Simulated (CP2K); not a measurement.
# CH3O (hydroxymethyl radical): UB3LYP/6-31G(d) (spherical functions)

Aim: the vertical ionisation energy of CH3O (hydroxymethyl radical) at UB3LYP/6-31G* (spherical functions), from 2 runs. 

Program for the calculation: CP2K 2026.2.

1 further run of the same task is left out (set aside as unsound or not needed).

## 1. The system as given

CH3O has 5 atoms, charge 0, and is taken as a doublet. As SMILES, `[CH2]O`. The shape is that of a PBE0-D4/def2-TZVP optimisation. This is one conformer, not always the lowest.

Bond lengths: C1–O2 1.357 Å, C1–H3 1.080 Å, C1–H4 1.084 Å, O2–H5 0.960 Å. Angles: C1–O2–H5 109.6°, O2–C1–H3 113.9°, O2–C1–H4 119.2°, H3–C1–H4 121.2°.

## 2. The energy at UB3LYP/6-31G(d) (spherical functions)

mol.inp reads:

```
&GLOBAL
   PROJECT mol
   RUN_TYPE ENERGY
   PRINT_LEVEL MEDIUM
&END GLOBAL

&FORCE_EVAL
   METHOD QUICKSTEP
   &DFT
      BASIS_SET_FILE_NAME ./6_31gs.basis
      POTENTIAL_FILE_NAME POTENTIAL
      MULTIPLICITY 2
      UNRESTRICTED_KOHN_SHAM T
      &QS
         METHOD GAPW
         EPS_DEFAULT 1.0E-10
      &END QS
      &MGRID
         CUTOFF 280
         REL_CUTOFF 50
         NGRIDS 4
      &END MGRID
      &POISSON
         PERIODIC NONE
         POISSON_SOLVER MULTIPOLE
      &END POISSON
      &SCF
         SCF_GUESS ATOMIC
         EPS_SCF 1.0E-07
         MAX_SCF 100
         ADDED_MOS 10
         &DIAGONALIZATION
            ALGORITHM STANDARD
         &END DIAGONALIZATION
         &MIXING
            METHOD DIRECT_P_MIXING
            ALPHA 0.4
         &END MIXING
      &END SCF
      ! exchange and correlation
      &XC
         &XC_FUNCTIONAL
            &HYB_GGA_XC_B3LYP
            &END HYB_GGA_XC_B3LYP
         &END XC_FUNCTIONAL
         ! exact exchange
         &HF
            FRACTION 0.2
            &SCREENING
               EPS_SCHWARZ 1.0E-10
            &END SCREENING
            &MEMORY
               MAX_MEMORY 1050
            &END MEMORY
         &END HF
      &END XC
      ! extra output
      &PRINT
         &MOMENTS
            PERIODIC F
            REFERENCE COM
            MAX_MOMENT 1
         &END MOMENTS
         &MO ON
            ENERGIES T
            OCCUPATION_NUMBERS T
            NDIGITS 6
            &EACH
               QS_SCF 0
            &END EACH
            ADD_LAST NUMERIC
         &END MO
         &LOWDIN ON
         &END LOWDIN
         &HIRSHFELD OFF
         &END HIRSHFELD
      &END PRINT
   &END DFT
   &SUBSYS
      ! box in angstrom
      &CELL
         ABC 9.6 9.1 7.5
         PERIODIC NONE
      &END CELL
      &COORD
         C     -0.327200    -0.313600     0.020200
         O      0.269400     0.900700     0.120200
         H     -1.375200    -0.266500    -0.236200
         H      0.274300    -1.179600    -0.230000
         H      1.208500     0.785300     0.284400
      &END COORD
      &TOPOLOGY
         &CENTER_COORDINATES
         &END CENTER_COORDINATES
      &END TOPOLOGY
      &KIND C
         BASIS_SET 6-31Gs
         POTENTIAL ALL
         LEBEDEV_GRID 194
         RADIAL_GRID 100
      &END KIND
      &KIND O
         BASIS_SET 6-31Gs
         POTENTIAL ALL
         LEBEDEV_GRID 194
         RADIAL_GRID 100
      &END KIND
      &KIND H
         BASIS_SET 6-31Gs
         POTENTIAL ALL
         LEBEDEV_GRID 194
         RADIAL_GRID 100
      &END KIND
   &END SUBSYS
&END FORCE_EVAL
```

The run is started by

```console
$ OMP_NUM_THREADS=1 cp2k.psmp -i mol.inp > mol.out 2>&1
```

What it wrote:

```text
CP2K| version string:                                       CP2K version 2026.2
[...]
 GLOBAL| Method name                                                        CP2K
[...]
 GLOBAL| Run type                                                         ENERGY
[...]
 DFT| Spin unrestricted (spin-polarized) Kohn-Sham calculation               UKS
 DFT| Multiplicity                                                             2
[...]
 DFT| Charge                                                                   0
[...]
 FUNCTIONAL| HYB_GGA_XC_B3LYP:
[...]
 QS| Method:                                                                GAPW
[...]
 QS| Density cutoff [a.u.]:                                                140.0
[...]
 QS| Relative density cutoff [a.u.]:                                        25.0
[...]
                             - Atoms:                                          5
[...]
                             - Spherical basis functions:                     34
[...]
 Number of electrons:                                                          9
[...]
     1 P_Mix/Diag. 0.40E+00    2.1     0.27563681      -115.3020107047 -1.15E+02
[...]
    18 DIIS/Diag.  0.53E-07    1.4     0.00000003      -115.0489978761 -8.27E-12
  *** SCF run converged in    18 steps ***
[...]
  Overlap energy of the core charge distribution:               0.00000226124299
  Self energy of the core charge distribution:               -106.25428872352792
  Core Hamiltonian energy:                                    -12.12349152234286
  Hartree energy:                                              34.23279603962155
  Exchange-correlation energy:                                 -5.32522893234672
  Hartree-Fock Exchange energy:                                -2.89517404015943
[...]
  Ideal and single determinant S**2 :                    0.750000       0.753125
[...]
                     Mulliken Population Analysis
 #  Atom  Element  Kind  Atomic population (alpha,beta) Net charge  Spin moment
       1     C        1         3.544856     2.605358    -0.150214     0.939498
       2     O        2         4.344155     4.195787    -0.539942     0.148368
       3     H        3         0.404904     0.448025     0.147071    -0.043121
       4     H        3         0.417367     0.455651     0.126982    -0.038284
       5     H        3         0.288718     0.295179     0.416103    -0.006461
 # Total charge and spin        9.000000     8.000000     0.000000     1.000000
[...]
  Dipole moment [Debye]
    X=  0.1360727E+01 Y= -0.7462078E+00 Z= -0.1462764E+00  Total=      1.5587822
 ENERGY| Total FORCE_EVAL ( QS ) energy [hartree]           -115.048997876115550
[...]
```

Run time: 26 s. Hardware: 1 thread of Arm Neoverse V1, shared host; peak memory 0.5 GiB.

## 3. The singlet cation

job.inp reads:

```
&GLOBAL
   PROJECT job
   RUN_TYPE ENERGY
   PRINT_LEVEL MEDIUM
&END

&FORCE_EVAL
   METHOD QS
   &DFT
      BASIS_SET_FILE_NAME ./6_31gs.basis
      POTENTIAL_FILE_NAME POTENTIAL
      CHARGE 1
      ! Quickstep
      &QS
         METHOD GAPW
         EPS_DEFAULT 1.0E-10
      &END
      &MGRID
         CUTOFF 280
         REL_CUTOFF 50
         NGRIDS 4
      &END
      &POISSON
         PERIODIC NONE
         POISSON_SOLVER MULTIPOLE
      &END
      &SCF
         SCF_GUESS ATOMIC
         EPS_SCF 1.0E-07
         MAX_SCF 100
         ADDED_MOS 5
         &DIAGONALIZATION
            ALGORITHM STANDARD
         &END
         &MIXING
            METHOD DIRECT_P_MIXING
            ALPHA 0.4
         &END
      &END
      ! exchange and correlation
      &XC
         &XC_FUNCTIONAL
            &HYB_GGA_XC_B3LYP
            &END
         &END
         ! exact exchange
         &HF
            FRACTION 0.2
            &SCREENING
               EPS_SCHWARZ 1.0E-10
            &END
            &MEMORY
               MAX_MEMORY 1050
            &END
         &END
      &END
      ! extra output
      &PRINT
         &MOMENTS
            PERIODIC F
            REFERENCE COM
            MAX_MOMENT 1
         &END
         &MO ON
            ENERGIES T
            OCCUPATION_NUMBERS T
            NDIGITS 6
            &EACH
               QS_SCF 0
            &END
            ADD_LAST NUMERIC
         &END
         &LOWDIN ON
         &END
         &HIRSHFELD OFF
         &END
      &END
   &END
   ! atoms, cell and kinds
   &SUBSYS
      &CELL
         ABC 9.6 9.1 7.5
         PERIODIC NONE
      &END
      &COORD
         SCALED T
         C    0.47459896   0.48086264   0.49948000
         O    0.53674479   0.61430220   0.51281333
         H    0.36543229   0.48603846   0.46529333
         H    0.53725521   0.38569780   0.46612000
         H    0.63456771   0.60162088   0.53470667
      &END
      &KIND C
         BASIS_SET 6-31Gs
         POTENTIAL ALL
         LEBEDEV_GRID 194
         RADIAL_GRID 100
      &END
      &KIND O
         BASIS_SET 6-31Gs
         POTENTIAL ALL
         LEBEDEV_GRID 194
         RADIAL_GRID 100
      &END
      &KIND H
         BASIS_SET 6-31Gs
         POTENTIAL ALL
         LEBEDEV_GRID 194
         RADIAL_GRID 100
      &END
   &END
&END
```

The run is started by

```console
$ OMP_NUM_THREADS=1 cp2k.psmp -i job.inp -o job.out
```

What it wrote:

```text
CP2K| version string:                                       CP2K version 2026.2
[...]
 GLOBAL| Method name                                                        CP2K
[...]
 GLOBAL| Run type                                                         ENERGY
[...]
 DFT| Spin restricted Kohn-Sham (RKS) calculation                            RKS
 DFT| Multiplicity                                                             1
[...]
 DFT| Charge                                                                   1
[...]
 FUNCTIONAL| HYB_GGA_XC_B3LYP:
[...]
 QS| Method:                                                                GAPW
[...]
 QS| Density cutoff [a.u.]:                                                140.0
[...]
 QS| Relative density cutoff [a.u.]:                                        25.0
[...]
                             - Atoms:                                          5
[...]
                             - Spherical basis functions:                     34
[...]
 Number of electrons:                                                         16
[...]
     1 P_Mix/Diag. 0.40E+00    1.5     0.50153024      -110.9797992524 -1.11E+02
[...]
    15 DIIS/Diag.  0.85E-07    0.8     0.00000006      -114.7606342293  1.39E-12
  *** SCF run converged in    15 steps ***
[...]
  Overlap energy of the core charge distribution:               0.00000226124097
  Self energy of the core charge distribution:               -106.25428872352792
  Core Hamiltonian energy:                                    -12.74963911539144
  Hartree energy:                                              34.79315658842935
  Exchange-correlation energy:                                 -5.01026164398423
  Hartree-Fock Exchange energy:                                -2.81711690908669
[...]
                     Mulliken Population Analysis
 #  Atom  Element  Kind  Atomic population                           Net charge
       1     C        1          5.834559                              0.165441
       2     O        2          8.332149                             -0.332149
       3     H        3          0.667906                              0.332094
       4     H        3          0.682489                              0.317511
       5     H        3          0.482898                              0.517102
 # Total charge                             16.000000                  1.000000
[...]
  Dipole moment [Debye]
    X=  0.6400846E+00 Y= -0.2655683E+01 Z= -0.1435764E+00  Total=      2.7355028
 ENERGY| Total FORCE_EVAL ( QS ) energy [hartree]           -114.760634229346536
[...]
```

It took 13 s on 1 thread of Arm Neoverse V1, shared host; peak memory 0.42 GiB.

## 4. What came out

Level: UB3LYP/6-31G* (spherical functions).

| quantity | value |
| --- | --- |
| doublet CH3O: total energy | -115.04900 Eh |
| doublet CH3O: dipole moment | 1.56 D |
| doublet CH3O: HOMO energy (highest over α and β) | -4.41 eV |
| doublet CH3O: LUMO energy (lowest over α and β) | -0.21 eV |
| doublet CH3O: ⟨S²⟩ | 0.753 |
| singlet cation: total energy | -114.76063 Eh |
| singlet cation: HOMO energy | -18.70 eV |
| singlet cation: LUMO energy | -11.20 eV |
| singlet cation: HOMO–LUMO gap | 7.50 eV |
| vertical ionisation energy (to the singlet cation) | 7.847 eV |

**Reading.** Removing an electron at fixed nuclei costs 7.85 eV (181 kcal/mol). 
